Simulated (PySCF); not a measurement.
A molecule has these computed properties:

| Quantity | Result |
|---|---|
| orbital gap (PBE/def2-TZVP, PySCF; gas phase, geometry B3LYP-D3(BJ)/def2-SVP) | 4.06 eV |
| dipole moment (PBE/def2-TZVP, PySCF; gas phase, geometry PBE0-D3(BJ)/def2-SVP) | 2.84 D |
| mean static polarisability (B3LYP/def2-TZVP, PySCF; gas phase, geometry PBE0-D3(BJ)/def2-SVP) | 40.2 bohr³ |
| mean static polarisability (PBE/def2-TZVP, PySCF; gas phase, geometry B3LYP-D3(BJ)/def2-SVP) | 41.7 bohr³ |
| dipole moment (B3LYP/def2-TZVP, PySCF; gas phase, geometry PBE0-D3(BJ)/def2-SVP) | 2.98 D |
| mean static polarisability (PBE/def2-TZVP, PySCF; gas phase, geometry PBE0-D3(BJ)/def2-SVP) | 41.5 bohr³ |
| dipole moment (r2SCAN/def2-TZVP, PySCF; gas phase, geometry B3LYP-D3(BJ)/def2-SVP) | 2.96 D |
| orbital gap (r2SCAN/def2-TZVP, PySCF; gas phase, geometry B3LYP-D3(BJ)/def2-SVP) | 4.62 eV |
| highest occupied level (PBE/def2-TZVP, PySCF; gas phase, geometry B3LYP-D3(BJ)/def2-SVP) | -5.63 eV |

Question: Identify it.
A. C3H7BrSi (SMILES C=C[SiH](C)Br)
B. C4H5BF2 (SMILES C=C1C[C@@H](F)B1F)
C. CH4FGaO (SMILES [CH3][Ga]([OH])[F])
D. C3H6O (SMILES CC(C)=O)

Answer: D, C3H6O (SMILES CC(C)=O). The others differ: C4H5BF2 (SMILES C=C1C[C@@H](F)B1F) has mean static polarisability 60.2 bohr³ (B3LYP/def2-TZVP, PySCF) and dipole moment 2.42 D (PBE/def2-TZVP, PySCF); CH4FGaO (SMILES [CH3][Ga]([OH])[F]) has orbital gap 6.05 eV (PBE/def2-TZVP, PySCF; gas phase, geometry PBE0-D3(BJ)/def2-SVP) and highest occupied level -7.36 eV (PBE/def2-TZVP, PySCF; gas phase, geometry PBE0-D3(BJ)/def2-SVP); C3H7BrSi (SMILES C=C[SiH](C)Br) has orbital gap 5.21 eV (PBE/def2-TZVP, PySCF; gas phase, geometry PBE0-D3(BJ)/def2-SVP) and highest occupied level -6.85 eV (PBE/def2-TZVP, PySCF; gas phase, geometry PBE0-D3(BJ)/def2-SVP).
